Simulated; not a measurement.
## Isomers

Structures of C3H3F, closed shell, relaxed at PBE0-D4/def2-TZVP (vibrations not checked; lower isomers may exist, and structures with a doubtful reference or unclear bonds are left out). Computed with an electronic-structure code (basis: def2-TZVPP); correlated methods freeze the cores. B3LYP uses VWN-RPA correlation.

Problem. Rank them by CCSD(T) energy, lowest first, and give each one's height above the lowest. Links in brackets join atoms within 1.22 times the sum of their covalent radii (1.1 for two metals). (Judge from chemistry; the value comes from the calculation.)
A.
C₃H₃F (FC1=CC1)
```
7
angstrom
F -1.4873 -1.2902 0.7625
C -0.4902 -0.5915 0.2872
C 0.7233 -0.5579 -0.1149
C -0.0997 0.7527 -0.1300
H 1.6838 -0.9852 -0.3352
H 0.1122 1.5199 0.6169
H -0.4420 1.1522 -1.0864
```
B.
a complex of C₃H₂ (C1=CC=1) + HF
```
7
angstrom
F -0.0283 2.1269 1.9694
C -0.5335 -0.5083 -0.9802
C -0.0030 0.1435 0.1378
C 0.5559 -1.0114 -0.4190
H -1.2981 -0.5448 -1.7411
H -0.0200 1.4205 1.3180
H 1.3329 -1.7597 -0.3858
```
C.
C₃H₃F (C#CCF)
```
7
angstrom
C -0.0144 0.8996 0.2162
C -0.0373 -0.4971 -0.1783
C -0.0571 -1.6455 -0.5223
F 0.0599 1.0340 1.5877
H -0.9230 1.4053 -0.1249
H -0.0745 -2.6666 -0.8229
H 0.8532 1.4034 -0.2209
```

Solution. The calculation gives: C (0.0 kJ/mol), A (90.6 kJ/mol), B (162.8 kJ/mol). Heights count from the lowest.

Problem. Do PBE-D4, r2SCAN-D4, PBE0-D4, B3LYP-D4, wB97M-V, HF, MP2 give the same order? (A judgement: the text doesn't fix the answer.)

Solution. The calculation gives: All do.

No T1 diagnostic of these runs exceeds 0.012.

For scale, one of the runs: CCSD(T)/def2-TZVPP, 166 basis functions, launched by `dft run in.yaml --threads 2 --pin off --events-out ev --progress --plain --max-ram 4352MiB`. The run took 31 s on 2 CPU threads of an Arm Neoverse V1 (shared host), with 1.4 GiB of host memory at its peak.
